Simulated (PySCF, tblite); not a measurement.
# C6H10: protonation, NMR shifts

Aim: compute the protonation, NMR shifts of C6H10 (`C=CCC(=C)C`).

Programs: tblite 0.8.0 and PySCF 2.14.0, with routines of our own; each step states its level. All values are computed. Atoms count from 0.

## (1) The starting structure

16 atoms, charge 0, multiplicity 1; geometry from: start built from the parent or by distance geometry.

## (2) Relaxing the molecule with GFN2-xTB

Job settings and geometry (Å):

```
{"job": {"kind": "relax", "xc": "GFN2-xTB", "basis": "xTB"}, "charge": 0, "multiplicity": 1}
C      2.380100    -0.881800     0.418800
C      1.498800     0.164100     0.363400
C      0.542100     0.394500    -0.717700
C     -0.904000     0.405100    -0.241400
C     -1.638300     1.509500    -0.126000
C     -1.483700    -0.952900     0.138700
H      2.393900    -1.615700    -0.374900
H      3.064800    -0.985100     1.259300
H      1.528200     0.872200     1.197800
H      0.622400    -0.343300    -1.516000
H      0.756800     1.367800    -1.182800
H     -2.671400     1.489600     0.212300
H     -1.237400     2.483300    -0.395900
H     -1.404500    -1.638400    -0.713100
H     -2.533000    -0.864600     0.441900
H     -0.930000    -1.386600     1.008100
```

On the command line:

```
$ OMP_NUM_THREADS=1 python redox_run.py task.json out
```

One launch serves the whole session: the jobs run in the order shown.

Standard output:

```text
step      E/eV     max force
  0    -486.46854    3.348
  1    -486.55039    2.438
  2    -486.60067    0.348
  3    -486.60881    0.264
  4    -486.61654    0.154
  5    -486.61872    0.127
  6    -486.62144    0.107
  7    -486.62266    0.117
  8    -486.62375    0.093
  9    -486.62432    0.076
 10    -486.62475    0.056
 11    -486.62530    0.064
 12    -486.62609    0.084
 13    -486.62692    0.086
 14    -486.62761    0.064
 15    -486.62818    0.078
 16    -486.62871    0.070
 17    -486.62917    0.052
 18    -486.62949    0.046
 19    -486.62972    0.044
 20    -486.62993    0.039
 21    -486.63014    0.044
 22    -486.63036    0.037
 23    -486.63058    0.045
 24    -486.63080    0.051
 25    -486.63102    0.044
 26    -486.63123    0.040
 27    -486.63140    0.032
 28    -486.63154    0.033
 29    -486.63167    0.030
 30    -486.63177    0.023
 31    -486.63184    0.020
 32    -486.63191    0.028
 33    -486.63199    0.032
 34    -486.63207    0.028
 35    -486.63213    0.021
 36    -486.63218    0.020
 37    -486.63223    0.023
 38    -486.63228    0.018
 39    -486.63232    0.014
 40    -486.63235    0.013
 41    -486.63237    0.015
 42    -486.63240    0.015
 43    -486.63244    0.019
 44    -486.63248    0.020
 45    -486.63252    0.020
 46    -486.63257    0.022
 47    -486.63263    0.024
 48    -486.63272    0.033
 49    -486.63284    0.033
 50    -486.63295    0.022
 51    -486.63305    0.023
 52    -486.63314    0.024
 53    -486.63325    0.029
 54    -486.63335    0.022
 55    -486.63343    0.020
 56    -486.63348    0.019
 57    -486.63352    0.017
 58    -486.63356    0.013
 59    -486.63357    0.007
```

The steps of the relaxation: (not every step is listed)

| step | energy from step 0 (eV) | largest force (eV/Å) |
| --- | --- | --- |
| 0 | 0.0000 | 3.3481 |
| 1 | -0.0818 | 2.4384 |
| 2 | -0.1321 | 0.3481 |
| 3 | -0.1403 | 0.2636 |
| 4 | -0.1480 | 0.1541 |
| 5 | -0.1502 | 0.1274 |
| 6 | -0.1529 | 0.1073 |
| 7 | -0.1541 | 0.1172 |
| 8 | -0.1552 | 0.0930 |
| 12 | -0.1575 | 0.0836 |
| 16 | -0.1602 | 0.0700 |
| 20 | -0.1614 | 0.0394 |
| 24 | -0.1623 | 0.0514 |
| 28 | -0.1630 | 0.0335 |
| 32 | -0.1634 | 0.0275 |
| 36 | -0.1636 | 0.0204 |
| 40 | -0.1638 | 0.0135 |
| 44 | -0.1639 | 0.0204 |
| 48 | -0.1642 | 0.0326 |
| 52 | -0.1646 | 0.0242 |
| 54 | -0.1648 | 0.0220 |
| 55 | -0.1649 | 0.0205 |
| 56 | -0.1649 | 0.0188 |
| 57 | -0.1650 | 0.0167 |
| 58 | -0.1650 | 0.0129 |
| 59 | -0.1650 | 0.0073 |

Distances of close pairs at the start and the end, largest changes first:

| bond | before (Å) | after (Å) | change (Å) |
| --- | --- | --- | --- |
| C0–C1 | 1.369 | 1.319 | -0.049 |
| C1–C2 | 1.462 | 1.499 | +0.038 |
| C5–H15 | 1.118 | 1.089 | -0.029 |
| C3–C5 | 1.525 | 1.497 | -0.027 |
| C2–C3 | 1.523 | 1.508 | -0.015 |
| C1–H8 | 1.095 | 1.082 | -0.012 |
| C0–H7 | 1.089 | 1.077 | -0.012 |
| C4–H11 | 1.087 | 1.077 | -0.010 |

The next job starts from the end point, and lists it.

## (3) Vibrational analysis with GFN2-xTB

Job settings and geometry (Å):

```
{"job": {"kind": "ir", "xc": "GFN2-xTB", "basis": "xTB"}, "charge": 0, "multiplicity": 1}
C      2.298941    -0.876188     0.440179
C      1.472380     0.150553     0.382143
C      0.520945     0.415441    -0.746045
C     -0.901687     0.402021    -0.245983
C     -1.622874     1.506141    -0.147545
C     -1.420846    -0.945644     0.149842
H      2.351929    -1.607221    -0.350794
H      2.962325    -1.030479     1.274656
H      1.431945     0.870101     1.189857
H      0.649676    -0.345405    -1.519227
H      0.744065     1.394243    -1.177847
H     -2.633806     1.494301     0.223857
H     -1.236312     2.468938    -0.437373
H     -1.457354    -1.603231    -0.718593
H     -2.418916    -0.873180     0.573522
H     -0.755608    -1.402502     0.881768
```

Standard output:

```text
mode    cm-1     km/mol
  1      43.2      0.14
  2      69.4      0.05
  3     133.8      0.28
  4     211.8      0.17
  5     355.4      0.33
  6     386.0      0.59
  7     452.7      1.13
  8     494.3      2.83
  9     632.7      1.52
 10     711.0      0.18
 11     868.7      2.43
 12     892.2     18.64
 13     898.6     20.11
 14     910.6      5.79
 15     948.6      1.94
 16     990.6      2.26
 17    1018.6     11.12
 18    1030.1     15.66
 19    1043.7      3.03
 20    1107.6      1.67
 21    1186.2      6.98
 22    1262.9      0.84
 23    1277.3     15.19
 24    1301.4      9.82
 25    1398.9      5.55
 26    1415.8      2.65
 27    1424.5      7.02
 28    1463.2      1.73
 29    1478.5      4.73
 30    1487.7      3.21
 31    1714.4     30.70
 32    1735.9     16.67
 33    2964.2     36.91
 34    2973.1     29.37
 35    3000.3     31.09
 36    3016.8     26.33
 37    3047.6     30.51
 38    3055.8     38.59
 39    3093.3     26.83
 40    3100.2     26.95
 41    3119.2     60.99
 42    3122.1     56.84
ZPE 363.897  H(298)-E 386.419  G(298)-E 282.119 kJ/mol  S 349.83 J/(mol K)
```

The strongest bands and the atoms that carry them (share of the mass-weighted mode):

| cm⁻¹ | km/mol | atoms |
| --- | --- | --- |
| 1714 | 30.7 | C1 45 %, C0 37 % |
| 2964 | 36.9 | H10 80 %, H9 12 % |
| 2973 | 29.4 | H9 81 %, H10 13 % |
| 3000 | 31.1 | H13 69 %, H15 22 % |
| 3048 | 30.5 | H14 93 % |
| 3056 | 38.6 | H8 90 % |
| 3119 | 61.0 | H7 64 %, H6 24 % |
| 3122 | 56.8 | H11 48 %, H12 42 % |

## (4) Geometry optimisation at PBE0-D3(BJ)/def2-SVP

Settings changed since step 3:

```diff
@@ -1,2 +1,2 @@
-{"job": {"kind": "ir", "xc": "GFN2-xTB", "basis": "xTB"}, "charge": 0, "multiplicity": 1}
+{"job": {"xc": "PBE0", "basis": "def2-SVP", "d3": "d3bj", "grid": 1, "kind": "geom"}, "charge": 0, "multiplicity": 1}
 C      2.298941    -0.876188     0.440179
```

Standard output:

```text
step   0  E = -234.16257081  max force = 0.014294
step   1  E = -234.16474543  max force = 0.002604
step   2  E = -234.16477708  max force = 0.000193
step   3  E = -234.16478990  max force = 0.000593
step   4  E = -234.16481218  max force = 0.000598
step   5  E = -234.16481933  max force = 0.000223
optimisation converged
```

Wall time 73 s (1 thread of AMD EPYC, shared host); peak memory 0.54 GiB.

Step by step:

| step | energy from step 0 (eV) | largest force component (eV/Å) |
| --- | --- | --- |
| 0 | 0.0000 | 0.7350 |
| 1 | -0.0592 | 0.1339 |
| 2 | -0.0600 | 0.0099 |
| 3 | -0.0604 | 0.0305 |
| 4 | -0.0610 | 0.0308 |
| 5 | -0.0612 | 0.0115 |

Distances of close pairs at the start and the end, largest changes first:

| bond | before (Å) | after (Å) | change (Å) |
| --- | --- | --- | --- |
| C0–H6 | 1.078 | 1.095 | +0.017 |
| C4–H11 | 1.077 | 1.094 | +0.017 |
| C4–H12 | 1.077 | 1.094 | +0.017 |
| C0–H7 | 1.077 | 1.093 | +0.016 |
| C3–C4 | 1.322 | 1.338 | +0.015 |
| C1–H8 | 1.082 | 1.097 | +0.015 |
| C0–C1 | 1.319 | 1.334 | +0.014 |
| C5–H13 | 1.090 | 1.103 | +0.013 |

The end geometry stands in the next job.

| at the end point | value |
| --- | --- |
| point group (found at 0.08 Å tolerance) | C1 |
| rotational constants (GHz, main isotopes) | 6.764, 2.178, 1.827 |
| dipole moment (D) | 0.28 |

## (5) Single point (C₆H₁₀): B3LYP-D3(BJ)/def2-TZVP

Geometry: PBE0-D3(BJ)/def2-SVP.

Job settings and geometry (Å):

```
{"job": {"kind": "sp", "xc": "B3LYP", "basis": "def2-TZVP", "d3": "d3bj", "grid": 2}, "charge": 0, "multiplicity": 1}
C      2.353966    -0.897012     0.333754
C      1.507375     0.133301     0.333663
C      0.494513     0.427224    -0.734338
C     -0.923205     0.402563    -0.210994
C     -1.669552     1.511531    -0.162920
C     -1.424406    -0.930031     0.256330
H      2.368611    -1.623102    -0.485942
H      3.067326    -1.051414     1.147464
H      1.519246     0.836476     1.176170
H      0.601609    -0.310494    -1.548970
H      0.698824     1.421113    -1.166137
H     -2.692987     1.494592     0.222179
H     -1.282465     2.473446    -0.511013
H     -1.406850    -1.662896    -0.568327
H     -2.451046    -0.869341     0.642637
H     -0.773860    -1.338460     1.046847
```

Standard output:

```text
coarse grid: 12720 points
cycle   1  E = -234.6757165147  dE =  4.107e-01  |g| = 4.874e-01  |ddm| = 2.844e+00
cycle   2  E = -234.6600482370  dE =  1.567e-02  |g| = 5.446e-01  |ddm| = 8.578e-01
cycle   3  E = -234.7404136592  dE = -8.037e-02  |g| = 2.590e-02  |ddm| = 5.426e-01
cycle   4  E = -234.7404566892  dE = -4.303e-05  |g| = 2.298e-02  |ddm| = 4.547e-02
cycle   5  E = -234.7405705206  dE = -1.138e-04  |g| = 8.730e-03  |ddm| = 2.218e-02
cycle   6  E = -234.7405893900  dE = -1.887e-05  |g| = 1.514e-03  |ddm| = 6.466e-03
cycle   7  E = -234.7405899422  dE = -5.522e-07  |g| = 4.211e-04  |ddm| = 1.556e-03
final grid: 120968 points
cycle   8  E = -234.7323087445  dE = -6.522e-05  |g| = 6.323e-03  |ddm| = 8.753e-02
cycle   9  E = -234.7323040826  dE =  4.662e-06  |g| = 7.467e-03  |ddm| = 1.135e-02
cycle  10  E = -234.7323183641  dE = -1.428e-05  |g| = 1.434e-03  |ddm| = 6.478e-03
cycle  11  E = -234.7323188499  dE = -4.859e-07  |g| = 3.940e-04  |ddm| = 1.166e-03
cycle  12  E = -234.7323188873  dE = -3.741e-08  |g| = 6.083e-05  |ddm| = 2.812e-04
cycle  13  E = -234.7323188878  dE = -5.020e-10  |g| = 4.134e-05  |ddm| = 7.447e-05
converged SCF energy = -234.7323188878
```

Wall time 29 s (1 thread of AMD EPYC, shared host); peak memory 0.73 GiB.

## (6) Geometry optimisation with GFN2-xTB

This step treats C₆H₁₁+, `C=CC[C+](C)C`.

Job settings and geometry (Å):

```
{"job": {"kind": "relax", "xc": "GFN2-xTB", "basis": "xTB"}, "charge": 1, "multiplicity": 1}
C      2.370200    -0.903100     0.328500
C      1.496600     0.142000     0.310600
C      0.512000     0.419600    -0.731100
C     -0.925700     0.417200    -0.231600
C     -1.672800     1.507700    -0.151600
C     -1.435400    -0.931800     0.247600
H      2.369000    -1.617300    -0.496900
H      3.078800    -1.042400     1.152500
H      1.528300     0.829600     1.174900
H      0.592300    -0.313200    -1.543700
H      0.691900     1.417100    -1.173000
H     -2.701400     1.487900     0.222100
H     -1.293600     2.475800    -0.494400
H     -1.399400    -1.664800    -0.577200
H     -2.458500    -0.852400     0.643100
H     -0.780200    -1.336600     1.067800
H     -0.626200     0.745300     0.752600
```

Standard output:

```text
step      E/eV     max force
  0    -486.53595    4.394
  1    -486.81487    2.477
  2    -486.93862    1.423
  3    -487.01749    1.249
  4    -487.11152    1.133
  5    -487.24860    1.192
  6    -487.36253    1.437
  7    -487.59993    2.478
  8    -487.30201    1.977
  9    -486.97595    2.912
 10    -487.22140    1.740
 11    -487.15248    1.695
 12    -487.40175    2.010
 13    -487.66832    2.785
 14    -487.80647    3.724
 15    -487.96566    3.602
 16    -488.19116    3.412
 17    -488.24892    2.749
 18    -488.26067    2.503
 19    -488.26104    2.574
 20    -488.25972    2.567
 21    -488.26208    2.571
 22    -488.26334    2.562
 23    -488.27097    2.484
 24    -488.28396    2.310
 25    -488.31137    1.889
 26    -488.34912    1.240
 27    -488.38962    0.624
 28    -488.42055    0.406
 29    -488.44163    0.388
 30    -488.46099    0.418
 31    -488.47853    0.383
 32    -488.48783    0.223
 33    -488.49251    0.179
 34    -488.49608    0.186
 35    -488.49914    0.155
 36    -488.50196    0.105
 37    -488.50407    0.113
 38    -488.50583    0.099
 39    -488.50760    0.100
 40    -488.50928    0.087
 41    -488.51055    0.064
 42    -488.51137    0.061
 43    -488.51192    0.048
 44    -488.51237    0.043
 45    -488.51276    0.050
 46    -488.51311    0.053
 47    -488.51349    0.052
 48    -488.51392    0.048
 49    -488.51442    0.053
 50    -488.51492    0.054
 51    -488.51535    0.054
 52    -488.51574    0.043
 53    -488.51617    0.059
 54    -488.51667    0.072
 55    -488.51733    0.080
 56    -488.51821    0.085
 57    -488.51943    0.087
 58    -488.52113    0.091
 59    -488.52353    0.120
 60    -488.52687    0.157
 61    -488.53146    0.188
 62    -488.53736    0.199
 63    -488.54366    0.221
 64    -488.53104    0.566
 65    -488.55104    0.209
 66    -488.55345    0.113
 67    -488.55700    0.092
 68    -488.56025    0.153
 69    -488.56255    0.168
 70    -488.56566    0.118
 71    -488.56856    0.113
 72    -488.57212    0.132
 73    -488.57624    0.184
 74    -488.57836    0.263
 75    -488.58002    0.310
 76    -488.58542    0.132
 77    -488.58782    0.109
 78    -488.59123    0.141
 79    -488.59494    0.133
 80    -488.59902    0.127
 81    -488.60193    0.133
 82    -488.60208    0.300
 83    -488.60591    0.142
 84    -488.60808    0.116
 85    -488.61383    0.087
 86    -488.61619    0.125
 87    -488.61941    0.114
 88    -488.62193    0.109
 89    -488.62327    0.100
 90    -488.62526    0.205
 91    -488.62729    0.148
 92    -488.63193    0.076
 93    -488.63358    0.064
 94    -488.63535    0.063
 95    -488.63611    0.078
 96    -488.63704    0.082
 97    -488.63794    0.087
 98    -488.63892    0.077
 99    -488.63972    0.068
100    -488.64049    0.079
101    -488.64145    0.091
102    -488.64299    0.121
103    -488.64534    0.188
104    -488.64822    0.190
105    -488.65069    0.113
106    -488.65229    0.088
107    -488.65353    0.093
108    -488.65497    0.141
109    -488.65707    0.129
110    -488.65975    0.152
111    -488.66153    0.111
112    -488.66286    0.087
113    -488.66403    0.083
114    -488.66536    0.069
115    -488.66682    0.075
116    -488.66783    0.071
117    -488.66839    0.052
118    -488.66874    0.045
119    -488.66902    0.043
120    -488.66926    0.040
121    -488.66943    0.031
122    -488.66955    0.025
123    -488.66965    0.025
124    -488.66978    0.037
125    -488.66994    0.039
126    -488.67015    0.036
127    -488.67042    0.043
128    -488.67071    0.042
129    -488.67096    0.036
130    -488.67112    0.028
131    -488.67121    0.024
132    -488.67127    0.023
133    -488.67134    0.021
134    -488.67144    0.027
135    -488.67158    0.028
136    -488.67176    0.035
137    -488.67195    0.037
138    -488.67214    0.031
139    -488.67234    0.035
140    -488.67254    0.037
141    -488.67276    0.038
142    -488.67298    0.037
143    -488.67322    0.051
144    -488.67349    0.038
145    -488.67394    0.044
146    -488.67417    0.044
147    -488.67437    0.024
148    -488.67443    0.021
149    -488.67448    0.015
150    -488.67453    0.014
151    -488.67458    0.015
152    -488.67461    0.015
153    -488.67465    0.014
154    -488.67470    0.019
155    -488.67476    0.021
156    -488.67480    0.017
157    -488.67482    0.012
158    -488.67483    0.007
```

The steps of the relaxation: (not every step is listed) (the energy doesn't fall at every step)

| step | energy from step 0 (eV) | largest force (eV/Å) |
| --- | --- | --- |
| 0 | 0.0000 | 4.3937 |
| 1 | -0.2789 | 2.4766 |
| 2 | -0.4027 | 1.4229 |
| 3 | -0.4815 | 1.2490 |
| 4 | -0.5756 | 1.1331 |
| 5 | -0.7126 | 1.1921 |
| 6 | -0.8266 | 1.4371 |
| 7 | -1.0640 | 2.4783 |
| 8 | -0.7661 | 1.9770 |
| 22 | -1.7274 | 2.5625 |
| 36 | -1.9660 | 0.1046 |
| 50 | -1.9790 | 0.0542 |
| 64 | -1.9951 | 0.5658 |
| 78 | -2.0553 | 0.1410 |
| 92 | -2.0960 | 0.0760 |
| 106 | -2.1163 | 0.0880 |
| 120 | -2.1333 | 0.0402 |
| 134 | -2.1355 | 0.0271 |
| 148 | -2.1385 | 0.0206 |
| 153 | -2.1387 | 0.0140 |
| 154 | -2.1387 | 0.0185 |
| 155 | -2.1388 | 0.0211 |
| 156 | -2.1388 | 0.0168 |
| 157 | -2.1389 | 0.0116 |
| 158 | -2.1389 | 0.0073 |

Close pairs (by a distance rule), those that changed most:

| bond | before (Å) | after (Å) | change (Å) |
| --- | --- | --- | --- |
| C3–H16 | 1.080 | 2.132 | +1.052 |
| C4–H16 | 1.579 | 1.090 | -0.489 |
| C3–C4 | 1.324 | 1.467 | +0.142 |
| C1–C2 | 1.460 | 1.540 | +0.080 |
| C2–C3 | 1.522 | 1.445 | -0.077 |
| C3–C5 | 1.520 | 1.466 | -0.053 |
| C5–H15 | 1.125 | 1.087 | -0.039 |
| C0–C1 | 1.362 | 1.330 | -0.032 |

The next job starts from the end point, and lists it.

## (7) Infrared spectrum with GFN2-xTB

Job settings and geometry (Å):

```
{"job": {"kind": "ir", "xc": "GFN2-xTB", "basis": "xTB"}, "charge": 1, "multiplicity": 1}
C      1.939898    -0.722007     0.653391
C      1.351594     0.341236     0.113055
C      0.478385     0.276813    -1.153970
C     -0.627762     0.189808    -0.228254
C     -1.231015     1.404127     0.330927
C     -1.223879    -1.106118     0.111256
H      1.758473    -1.730751     0.317403
H      2.665568    -0.610667     1.442931
H      1.545268     1.335553     0.486413
H      0.677740    -0.607702    -1.750599
H      0.570443     1.192579    -1.729587
H     -2.235659     1.501686    -0.093409
H     -0.683174     2.310569     0.087008
H     -2.111693    -1.217150    -0.522066
H     -1.571319    -1.157632     1.141520
H     -0.578504    -1.950623    -0.114628
H     -1.378669     1.331001     1.408824
```

Standard output:

```text
mode    cm-1     km/mol
  1      85.1      7.30
  2      98.4     18.43
  3     149.2     17.21
  4     200.7      5.86
  5     230.2     51.31
  6     365.2      2.10
  7     390.7      9.61
  8     417.7     22.92
  9     450.6      6.69
 10     557.5    103.07
 11     826.0     20.03
 12     850.1      2.97
 13     881.6     39.01
 14     921.2     21.26
 15     938.4      9.45
 16     965.6     13.26
 17     991.9     81.07
 18    1004.6     23.92
 19    1013.5     12.06
 20    1034.3     10.79
 21    1078.9     30.42
 22    1154.5     18.32
 23    1252.1     13.50
 24    1313.7     76.56
 25    1340.1    103.21
 26    1350.4     95.83
 27    1358.3    111.05
 28    1369.0      8.72
 29    1394.0     19.95
 30    1410.9     35.79
 31    1439.3     41.61
 32    1454.5     14.79
 33    1464.4     24.13
 34    1615.3     19.13
 35    2947.2     14.24
 36    2960.8     22.64
 37    3017.2      6.82
 38    3039.3      1.93
 39    3044.7      3.08
 40    3058.3      0.11
 41    3060.8      2.35
 42    3062.6      0.46
 43    3086.7      0.63
 44    3096.3     15.45
 45    3126.6      3.77
ZPE 388.000  H(298)-E 411.678  G(298)-E 305.861 kJ/mol  S 354.91 J/(mol K)
```

Which atoms move in the most intense modes:

| cm⁻¹ | km/mol | atoms |
| --- | --- | --- |
| 230 | 51.3 | C1 33 %, C4 11 %, H8 11 % |
| 558 | 103.1 | H7 39 %, H6 27 %, C1 19 % |
| 992 | 81.1 | H13 14 %, C3 13 %, H11 12 %, H14 10 % |
| 1314 | 76.6 | C3 55 % |
| 1340 | 103.2 | C3 19 %, H16 16 %, H11 14 % |
| 1350 | 95.8 | H14 16 %, C3 15 %, H13 14 %, H16 11 % |
| 1358 | 111.0 | H7 17 %, H6 16 %, H16 13 %, H11 12 % |
| 1439 | 41.6 | H14 23 %, H15 21 %, H16 14 %, H12 13 % |

## (8) Relaxing the molecule at PBE0-D3(BJ)/def2-SVP

This step treats C₆H₁₁+, `C=CC[C+](C)C`.

Settings changed since step 7:

```diff
@@ -1,2 +1,2 @@
-{"job": {"kind": "ir", "xc": "GFN2-xTB", "basis": "xTB"}, "charge": 1, "multiplicity": 1}
+{"job": {"xc": "PBE0", "basis": "def2-SVP", "d3": "d3bj", "grid": 1, "kind": "geom"}, "charge": 1, "multiplicity": 1}
 C      1.939898    -0.722007     0.653391
```

Standard output:

```text
step   0  E = -234.49491686  max force = 0.012125
step   1  E = -234.49705312  max force = 0.001320
step   2  E = -234.49715229  max force = 0.000666
step   3  E = -234.49718680  max force = 0.000565
step   4  E = -234.49719183  max force = 0.000237
optimisation converged
```

Run time: 70 s. Hardware: 1 thread of AMD EPYC, shared host; peak memory 0.63 GiB.

Relaxation path:

| step | energy from step 0 (eV) | largest force component (eV/Å) |
| --- | --- | --- |
| 0 | 0.0000 | 0.6235 |
| 1 | -0.0581 | 0.0679 |
| 2 | -0.0608 | 0.0342 |
| 3 | -0.0618 | 0.0291 |
| 4 | -0.0619 | 0.0122 |

Distances of close pairs at the start and the end, largest changes first:

| bond | before (Å) | after (Å) | change (Å) |
| --- | --- | --- | --- |
| C0–H7 | 1.078 | 1.094 | +0.016 |
| C0–H6 | 1.079 | 1.094 | +0.016 |
| C0–C1 | 1.330 | 1.345 | +0.015 |
| C1–H8 | 1.080 | 1.094 | +0.014 |
| C4–H11 | 1.095 | 1.108 | +0.014 |
| C5–H13 | 1.096 | 1.109 | +0.013 |
| C2–H10 | 1.086 | 1.096 | +0.011 |
| C3–C5 | 1.466 | 1.477 | +0.010 |

The end geometry stands in the next job.

| at the end point | value |
| --- | --- |
| point group (found at 0.08 Å tolerance) | C1 |
| rotational constants (GHz, main isotopes) | 4.881, 2.871, 2.447 |

(Part 1 of 4 ends here.)
